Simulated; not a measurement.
One change: `FC=C(F)F` becomes `NC=C(F)F`.

PBE0-D4/def2-TZVP geometries, multiplicity 1. Each molecule was computed in one conformer, which needn't be the lowest.

```tsv
property	`FC=C(F)F`
HOMO energy (PBE/def2-TZVPP) / eV	-6.14
HOMO–LUMO gap (ωB97M-V/def2-TZVPP) / eV	12.70
HOMO energy (B3LYP/def2-TZVPP) / eV	-7.36
size of the dipole moment (ωB97M-V/def2-TZVPP) / D	1.22
LUMO energy (PBE/def2-TZVPP) / eV	-0.44
HOMO energy (ωB97M-V/def2-TZVPP) / eV	-9.85
```

Question: Give the same properties after the change, and the shifts. (Best estimate.)

Answer: Computed: 
```tsv
property	`NC=C(F)F`	shift
HOMO energy (PBE/def2-TZVPP) / eV	-4.85	1.29
HOMO–LUMO gap (ωB97M-V/def2-TZVPP) / eV	10.77	-1.93
HOMO energy (B3LYP/def2-TZVPP) / eV	-5.97	1.39
size of the dipole moment (ωB97M-V/def2-TZVPP) / D	2.13	0.91
LUMO energy (PBE/def2-TZVPP) / eV	0.07	0.51
HOMO energy (ωB97M-V/def2-TZVPP) / eV	-8.41	1.44
```

With PBE0 the HOMO rises by 1.40 eV and the LUMO rises by 0.33 eV, so the gap narrows by about 1.07 eV. PBE moves the HOMO by 1.29 eV and ωB97M-V by 1.44 eV. The zero-point energy changes by 65.3 kJ/mol with +6 modes. Dipoles are sizes alone; their direction can turn.

B3LYP here is the variant with VWN-RPA as its local correlation; programs differ in this.

Positive LUMOs are unbound, so they and the gaps depend on the basis.

Wall-clock times of runs on species here (6 to 8 atoms): PBE0-D4/def2-TZVPP single point (2 runs), 1.4 to 7 s each; B97M-V/def2-TZVPP single point (2 runs), 3.8 to 16 s each; PBE0-D4/def2-TZVP relaxation (2 runs), 12 to 78 s each; PBE0-D4/def2-TZVP vibrational analysis (2 runs), 42 s to 4 min each. They ran on 2 threads of Intel Xeon at 2.5 GHz (where recorded). Some hosts were shared, and the program was a development build.
